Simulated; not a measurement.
Rock-salt NbC

The numbers are results of r²SCAN (plane waves, PAW), not measurements.

Numerical settings: plane-wave cutoff 500 eV, 14×14×1 k mesh (along the axes of the cell as run), Fermi–Dirac smearing 0.05 eV, scalar-relativistic PAW data made under PBE.

Cell: relaxed at this level.

- surface energy of the (100) face: 1.50 J/m²
- work function of the (100) face: 3.62 eV

The slab of 12 atoms is relaxed and unreconstructed.

Static lattice: no zero-point or thermal effects.

Cost on a shared machine: very roughly 9 core-minutes.
